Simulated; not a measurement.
Input (CCSD(T)/def2-TZVPPD):
A basis named .json is the Basis Set Exchange file of that set.

Input:
```yaml
crystal:
  periodic: [false, false, false]
  atoms:
    - {symbol: C, position_ang: [0.00819413, 0.01326082, -1.13371283]}
    - {symbol: Cl, position_ang: [-0.00477402, -0.00772595, 0.66051769]}
    - {symbol: H, position_ang: [0.01747178, 1.04777215, -1.46340501]}
    - {symbol: H, position_ang: [0.89974992, -0.50396843, -1.47517859]}
    - {symbol: H, position_ang: [-0.88522815, -0.49202752, -1.48794019]}
basis:
  gaussian:
    orbitals: def2-TZVPPD.json
magnetization: {spin_polarized: true, initial_magnetization: 2}
correlation: {method: ccsd_t, electrons: outside_noble_gas}
```

End of the output:

```
determinant -13573.82570912 eV, -498.8288941408 hartree, with singles and doubles -13584.52195064 eV, -499.2219737662 hartree
determinant -13573.80894343 eV, -498.8282780129 hartree, with singles and doubles -13584.20293629 eV, -499.2102502051 hartree
determinant -13573.19483920 eV, -498.8057100989 hartree, with singles and doubles -13583.79146402 eV, -499.1951288781 hartree
determinant -13572.61807207 eV, -498.7845142977 hartree, with singles and doubles -13583.24919263 eV, -499.1752007722 hartree
determinant -13572.54526756 eV, -498.7818387812 hartree, with singles and doubles -13583.23477768 eV, -499.1746710325 hartree
determinant -13572.50432102 eV, -498.7803340235 hartree, with singles and doubles -13583.17760739 eV, -499.1725700630 hartree
determinant -13575.93715029 eV, -498.9064881724 hartree, with singles and doubles -13586.68167183 eV, -499.3013420563 hartree
determinant -13575.93712682 eV, -498.9064873098 hartree, with singles and doubles -13586.68165971 eV, -499.3013416107 hartree
6 core orbitals not correlated
reference -13575.93715029 eV, -498.9064881724 hartree; 8, 6 occupied and 125, 127 virtual orbitals, 789 factors
second order -9.75401746 eV of doubles, -0.00000000 eV of singles
coupled cluster: 1.65 GiB planned
cycle   1  -10.74452011 eV  change    1.4e-6 eV  update   3.9e-6
perturbative correction -0.43082871 eV, -0.0158326630 hartree
Total energy: -13587.11249911 eV, -499.3171746665 hartree
```

This state (charge 0, triplet) is run at the relaxed geometry of the species with charge 0 and multiplicity 1, and is a spin state other than that species' own.
